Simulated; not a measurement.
The input, for the program:

```yaml
crystal:
  periodic: [false, false, false]
  atoms:
    - {symbol: Na, position_ang: [0.000000, -0.042009, 4.041706]}
    - {symbol: Mg, position_ang: [0.000000, -0.084214, -3.794160]}
    - {symbol: H, position_ang: [0.000000, 2.988853, -0.695310]}
basis:
  gaussian: {orbitals: cc-pVTZ}
magnetization: {spin_polarized: true, initial_magnetization: 2}
correlation: {method: ccsd_t, electrons: outside_noble_gas}
```

```sh
$ dft run in.yaml --threads 1 --pin off --events-out ev --progress --plain --max-ram 2393MiB
```

Log:

```
451 factors; integrals over basis functions are off by at most 1.0e-3 eV
mean field evaluation 1: about -9848.7908 eV, gradient 4.1e0 eV
mean field evaluation 2: about -9848.7931 eV, gradient 4.1e0 eV
mean field evaluation 4: about -9849.7075 eV, gradient 8.2e-1 eV
mean field evaluation 8: about -9849.7324 eV, gradient 3.6e-3 eV
mean field evaluation 16: about -9849.4880 eV, gradient 2.5e0 eV
mean field evaluation 32: about -9849.7272 eV, gradient 1.0e-1 eV
mean field evaluation 64: about -9847.7440 eV, gradient 4.8e-1 eV
mean field evaluation 96: about -9847.7274 eV, gradient 9.1e-3 eV
mean field evaluation 128: about -9847.9329 eV, gradient 3.5e-2 eV
mean field -9849.73244148 eV, -361.9709908358 hartree, gradient 2.0e-6 eV, S^2 2.002702; 9 other end points of the search recorded, 0 dependent functions left out
determinant -9849.73244148 eV, -361.9709908358 hartree, with singles and doubles -9850.69810375 eV, -362.0064782696 hartree
determinant -9847.93817098 eV, -361.9050526112 hartree, with singles and doubles -9848.05505520 eV, -361.9093480272 hartree
determinant -9847.93794790 eV, -361.9050444132 hartree, with singles and doubles -9848.05389207 eV, -361.9093052830 hartree
determinant -9847.76161815 eV, -361.8985644146 hartree, with singles and doubles -9848.72741591 eV, -361.9340568275 hartree
determinant -9847.76109723 eV, -361.8985452710 hartree, with singles and doubles -9848.73195354 eV, -361.9342235823 hartree
determinant -9847.72682384 eV, -361.8972857473 hartree, with singles and doubles -9848.70066123 eV, -361.9330736110 hartree
10 core orbitals not correlated: weight in the atoms' cores, before any rotation towards them, 1.000 or more for the frozen orbitals, at most 0.000 for the correlated occupied ones
reference -9849.73244148 eV, -361.9709908358 hartree; 3, 1 occupied and 69, 71 virtual orbitals, 451 factors
second order -0.64573701 eV of doubles, -0.00000000 eV of singles
cycle   1  -0.91347650 eV  change   -9.9e-3 eV  update   2.2e-2
cycle   2  -0.92159449 eV  change   -8.1e-3 eV  update   4.8e-3
cycle   3  -0.92550793 eV  change   -3.9e-3 eV  update   2.1e-3
cycle   4  -0.92605294 eV  change   -5.5e-4 eV  update   7.4e-4
cycle   5  -0.92622041 eV  change   -1.7e-4 eV  update   4.5e-4
cycle   6  -0.92620055 eV  change    2.0e-5 eV  update   2.3e-4
cycle   7  -0.92617091 eV  change    3.0e-5 eV  update   1.5e-4
cycle   8  -0.92615871 eV  change    1.2e-5 eV  update   1.1e-4
cycle   9  -0.92615065 eV  change    8.1e-6 eV  update   7.4e-5
cycle  10  -0.92615701 eV  change   -6.4e-6 eV  update   3.5e-5
cycle  11  -0.92617301 eV  change   -1.6e-5 eV  update   1.9e-5
cycle  12  -0.92617672 eV  change   -3.7e-6 eV  update   9.2e-6
cycle  13  -0.92617500 eV  change    1.7e-6 eV  update   4.4e-6
perturbative correction -0.00080705 eV, -0.0000296585 hartree
Total energy: -9850.65942352 eV, -362.0050567977 hartree
```

For the same geometry and basis full CI lies 0.7 meV higher.

Ran on 1 thread of Arm Neoverse V1, shared host: 4.3 s wall, 0.22 GiB peak host memory.
